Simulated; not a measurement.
**O–CH–Si⁺, triplet in cc-pVDZ: errors against UCCSDT(Q)**

Geometry: that of the O–CH–Si, quartet, kept fixed.

```yaml
atoms:
  - { symbol: O, position_ang: [0.0000, -0.3136, 1.5981] }
  - { symbol: C, position_ang: [0.0000, 0.4367, 0.6681] }
  - { symbol: Si, position_ang: [0.0000, -0.0634, -1.2237] }
  - { symbol: H, position_ang: [0.0000, 1.5394, 0.7694] }
```

Basis cc-pVDZ. Only valence electrons are correlated (noble-gas cores frozen), which leaves 14 electrons in 44 orbitals. R marks a restricted (for open shells ROHF) determinant, U an unrestricted one. Active spaces: frontier = (10e, 10o) about the gap.

Full CI isn't at hand for all of this; UCCSDT(Q) serves as the reference, and is uncertain by about the last step of the cluster series. The frozen core follows each run's orbitals, which can shift R against U totals by a few meV.

For open shells CISD is restricted-active-space CI with the open shells as a complete middle space.

The UHF ⟨S²⟩ is 2.057, the T1 diagnostic (RCCSD) is 0.0590 and the largest doubles amplitude (RCCSD) is 0.071. The T1 diagnostic (UCCSD) is 0.0498.

```json
{"level": "RHF", "E − E(UCCSDT(Q)) (kJ/mol)": "1064.5", "share of correlation (%)": "0.00", "wall time": "–"}
{"level": "UHF", "E − E(UCCSDT(Q)) (kJ/mol)": "1030.3", "share of correlation (%)": "3.21", "wall time": "–"}
{"level": "RMP2", "E − E(UCCSDT(Q)) (kJ/mol)": "160.5", "share of correlation (%)": "84.92", "wall time": "–"}
{"level": "UMP2", "E − E(UCCSDT(Q)) (kJ/mol)": "162.2", "share of correlation (%)": "84.76", "wall time": "–"}
{"level": "CISD", "E − E(UCCSDT(Q)) (kJ/mol)": "170.1", "share of correlation (%)": "84.02", "wall time": "9.5 s"}
{"level": "RCCSD", "E − E(UCCSDT(Q)) (kJ/mol)": "50.9", "share of correlation (%)": "95.22", "wall time": "–"}
{"level": "UCCSD", "E − E(UCCSDT(Q)) (kJ/mol)": "49.3", "share of correlation (%)": "95.37", "wall time": "–"}
{"level": "RCCSD(T)", "E − E(UCCSDT(Q)) (kJ/mol)": "10.2", "share of correlation (%)": "99.04", "wall time": "16 s"}
{"level": "UCCSD(T)", "E − E(UCCSDT(Q)) (kJ/mol)": "10.6", "share of correlation (%)": "99.01", "wall time": "15 s"}
{"level": "BCCD(T)", "E − E(UCCSDT(Q)) (kJ/mol)": "8.9", "share of correlation (%)": "99.16", "wall time": "13 s"}
{"level": "RCCSDT", "E − E(UCCSDT(Q)) (kJ/mol)": "5.3", "share of correlation (%)": "99.50", "wall time": "–"}
{"level": "UCCSDT", "E − E(UCCSDT(Q)) (kJ/mol)": "5.2", "share of correlation (%)": "99.51", "wall time": "–"}
{"level": "RCCSDT(Q)", "E − E(UCCSDT(Q)) (kJ/mol)": "0.0", "share of correlation (%)": "100.00", "wall time": "97 s"}
```

The correlation energy at UCCSDT(Q), counted from RHF, is -11.032 eV. That run took 83 s on 1 thread of Arm Neoverse V1, shared host.

Run but not shown, since their state or frozen core can't be matched to the reference's or they repeat it: CASSCF (frontier space), NEVPT2 (frontier space).

Times hold each run's SCF and search for its determinant on a shared host, so for small cases they say little of a method's own cost; they ran on 1 thread of Arm Neoverse V1.
